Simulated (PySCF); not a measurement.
Bonds broken one at a time in the series C Br-OH. Isolated molecules, 0 K electronic values unless said otherwise. One relaxed conformer stands for each flexible species; it need not be the lowest. Strings in code marks are SMILES.

These are PBE-D3(BJ)/def2-TZVP run with PySCF values and carry that method's errors. 

```json
[
 {"species": "whole molecule (`BrC(Br)(Br)Br`)", "highest occupied spin orbital (eV)": "–", "dipole moment (D)": "0.00"},
 {"species": "radical fragment (`Br[C](Br)Br`)", "highest occupied spin orbital (eV)": "-5.17", "dipole moment (D)": "0.25"},
 {"species": "radical fragment (`[Br]`)", "highest occupied spin orbital (eV)": "-7.43", "dipole moment (D)": "0.00"},
 {"species": "whole molecule (`OC(O)(O)O`)", "highest occupied spin orbital (eV)": "–", "dipole moment (D)": "–"},
 {"species": "radical fragment (`O[C](O)O`)", "highest occupied spin orbital (eV)": "-3.57", "dipole moment (D)": "–"},
 {"species": "radical fragment (`[OH]`)", "highest occupied spin orbital (eV)": "-7.15", "dipole moment (D)": "1.73"}
]
```
